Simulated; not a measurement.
Two isomers of C2H4FNO: A = `N/C(O)=C\F`, B = `O=CNCF`.

Gas-phase electronic energies from the program, PBE0-D4/def2-TZVP geometries. CCSD(T)/CBS is the MP2 limit (def2-TZVPP, def2-QZVPP) plus CCSD(T) − MP2 in def2-TZVPP, frozen cores. Functionals use def2-TZVPP. B3LYP here is the variant with VWN-RPA as its local correlation; programs differ in this. Each species was taken in one conformer, which may not be the lowest.

(1) Which is lower in electronic energy at CCSD(T)/CBS, and by how much? (An estimate is asked.)

(2) Give E(B) − E(A) in kcal/mol with CCSD(T)/def2-TZVPP, MP2/def2-TZVPP, LDA (SPW92), PBE0-D4, B3LYP, BLYP-D4, B3LYP-D4. (An estimate is asked.)

(3) Does the order hold for the free energy at 298.15 K (harmonic terms from PBE0-D4)? (Estimate.)

Largest T1 diagnostic: 0.014.

## Answers

(1) The program gave: B, by 20.8 kcal/mol.

(2) The calculation gave: CCSD(T)/def2-TZVPP -22.1, MP2/def2-TZVPP -23.2, LDA (SPW92) -18.6, PBE0-D4 -21.5, B3LYP -22.6, BLYP-D4 -22.8, B3LYP-D4 -22.4. None reverses the order clearly.

(3) The calculation gave: Yes: G(B) − G(A) = -20.5 kcal/mol, for one conformer each.

Leaving LDA and LC-ωPBE aside and taking each functional with its dispersion term where it has one, the values, not all of them listed here, spread over 2.0 kcal/mol, from B2PLYP to ωB97M-V. LDA lies +3.2 kcal/mol from PBE without D4. In def2-TZVPP, CCSD(T) changes the Hartree–Fock value by +3.5 kcal/mol (the triples alone add −0.0 kcal/mol) and MP2 changes it by +2.3 kcal/mol.

Wall-clock times of runs on species here (9 atoms): BLYP-D4/def2-TZVPP single point (2 runs), 1.9 to 2.6 s each; B3LYP-D4/def2-TZVPP single point (2 runs), 3.5 to 4.6 s each; MP2/def2-QZVPP single point (2 runs), 20 to 27 s each; CCSD(T)/def2-TZVPP single point (2 runs), 1.9 to 2.8 min each. They ran on 2 threads of AMD EPYC 7B13 or Arm Neoverse V1. The hosts were shared with other jobs. The program was a development build.
